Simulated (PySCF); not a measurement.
**N2H (dinitrogen monohydride): levels of theory compared**

We compute a comparison of 6 runs (U-wB97M-V/def2-TZVPPD, U-wB97X/def2-TZVPPD, UBHLYP/def2-TZVPPD, UM06-2X/def2-TZVPPD, UM06-L/def2-TZVPPD, USCS-MP2/def2-TZVPPD) of N2H (dinitrogen monohydride). Input form: a Python script.

Program for the calculation: PySCF 2.14.0.

1 further run of the same task is left out (set aside as unsound or not needed). Runs told in other sessions of the task aren't counted.

### Step 1. The structure to begin with

N2H has 3 atoms, charge 0, and is taken as a doublet. SMILES: `[N]=N`. The coordinates come from a GFN2-xTB relaxation.

Bond lengths: N1–N2 1.164 Å, N2–H3 1.037 Å. Angles: N1–N2–H3 124.8°.

### Step 2. A single-point energy at U-wB97M-V/def2-TZVPPD (run 1)

Input file input.py:

```python
from pyscf import gto, dft

mol = gto.M(
    atom='N 0.715210 -0.640440 0.325220; N -0.243160 -0.185380 -0.152740; H -0.472040 0.825820 -0.172480',
    charge=0,
    max_memory=1860,
    basis='def2-tzvppd',
    verbose=3,
    spin=1,
)

mf = dft.UKS(mol, xc='wb97m-v')
mf.conv_tol = 1e-10
mf.grids.level = 5
mf.nlcgrids.level = 1
mf.kernel()
if not mf.converged:
    mf = mf.newton().run(mf.mo_coeff, mf.mo_occ)

e_final = mf.e_tot
print(f'total energy: {e_final:.8f} hartree')
```

Command:

```sh
$ OMP_NUM_THREADS=1 python input.py
```

The log of the run:

```text
WARN: HOMO -0.104660287051658 >= LUMO -0.104660287051651

converged SCF energy = -110.043480612614  <S^2> = 0.75443351  2S+1 = 2.0044286
total energy: -110.04348061 hartree
```

Wall time 49 s (1 thread of AMD EPYC 7R43 (Zen 3), shared host); peak memory 0.49 GiB.

### Step 3. A single-point energy at U-wB97X/def2-TZVPPD (run 2)

Input file calc.py:

```python
from pyscf import gto, dft

system = gto.M(
    atom=[
    ('N', (0.715210, -0.640440, 0.325220)),
    ('N', (-0.243160, -0.185380, -0.152740)),
    ('H', (-0.472040, 0.825820, -0.172480)),
],
    spin=1,
    verbose=4,
    basis='def2-tzvppd',
    max_memory=1860,
    charge=0,
)

mf = dft.UKS(system)
mf.xc = 'wb97x'
mf.conv_tol = 1e-10
mf.grids.level = 5
mf.kernel()
if not mf.converged:
    mf = mf.newton().run(mf.mo_coeff, mf.mo_occ)

e_final = mf.e_tot
print('E(%s) = %.9f' % ('WB97X', e_final))
```

Command:

```sh
$ OMP_NUM_THREADS=1 python calc.py
```

The log of the run:

```text
PySCF version 2.14.0

[... 104 lines left out ...]
converged SCF energy = -110.045392189683  <S^2> = 0.75556544  2S+1 = 2.0055577
E(WB97X) = -110.045392190
```

Run time: 21 s. Hardware: 1 thread of AMD EPYC 7R43 (Zen 3), shared host; peak memory 0.45 GiB.

Runs 3 to 5 aren't shown in full; the table further down has their settings and results.

### Step 4. The energy at USCS-MP2/def2-TZVPPD (run 6)

Input file input.py:

```python
from pyscf import gto, mp

mol = gto.M(
    atom='N 0.715210 -0.640440 0.325220; N -0.243160 -0.185380 -0.152740; H -0.472040 0.825820 -0.172480',
    verbose=3,
    max_memory=1860,
    basis='def2-tzvppd',
    charge=0,
    spin=1,
)

mf = mol.UHF()
mf.conv_tol = 1e-10
mf.kernel()
if not mf.converged:
    mf = mf.newton().run(mf.mo_coeff, mf.mo_occ)

pt = mp.MP2(mf, frozen=2).run()
etot = mf.e_tot + 1.2 * pt.e_corr_os + pt.e_corr_ss / 3
print('E = %.10f Eh' % etot)
```

Command:

```sh
$ OMP_NUM_THREADS=1 python input.py
```

The log of the run:

```text
converged SCF energy = -109.470913090337  <S^2> = 0.83922698  2S+1 = 2.0873207
E(UMP2) = -109.83255913593  E_corr = -0.361646045592868
E(SCS-UMP2) = -109.825432878466  E_corr = -0.354519788129616
E = -109.8254328785 Eh
```

Run time: 4.5 s. Hardware: 1 thread of AMD EPYC 7R43 (Zen 3), shared host; peak memory 0.2 GiB.

### Step 5. Overview of the runs

| run | level | nlc grid | integration grid | energy (Eh) | dipole moment (D) of the reference | HOMO energy (eV) | LUMO energy (eV) | wall time |
| --- | --- | --- | --- | --- | --- | --- | --- | --- |
| 1 | U-wB97M-V/def2-TZVPPD | 1 | 5 | -110.043481 | 2.03 | -8.26 | 0.58 | 49 s |
| 2 | U-wB97X/def2-TZVPPD | – | 5 | -110.045392 | 2.08 | -8.48 | 0.81 | 21 s |
| 3 | UBHLYP/def2-TZVPPD | – | 5 | -110.013315 | 2.04 | -7.71 | -0.20 | 14 s |
| 4 | UM06-2X/def2-TZVPPD | – | 5 | -110.028854 | 2.05 | -7.39 | -0.61 | 26 s |
| 5 | UM06-L/def2-TZVPPD | – | 5 | -110.060268 | 1.93 | -4.54 | -2.51 | 25 s |
| 6 | USCS-MP2/def2-TZVPPD | – | – | -109.825433 | 2.02 | -10.39 | 2.56 | 4.5 s |

### Step 6. What came out

```
                                                         quantity          value
                                              run 6: total energy  -109.82543 Eh
                      run 6: dipole moment (Hartree–Fock density)         2.02 D
run 6: HOMO energy (Hartree–Fock orbitals) (highest over α and β)      -10.39 eV
 run 6: LUMO energy (Hartree–Fock orbitals) (lowest over α and β)        2.56 eV
               run 6: correlation energy (2 core orbitals frozen)     -354.5 mEh
                         run 6: ⟨S²⟩ of the reference determinant          0.839
```

**Reading.** Over runs 1, 2, 3, 4, 5 the dipole moment (its size) runs from 1.93 D (UM06-L/def2-TZVPPD) to 2.08 D (U-wB97X/def2-TZVPPD). Totals of different functionals can't be ranked against each other. All runs together took 2.3 min, the longest 49 s.
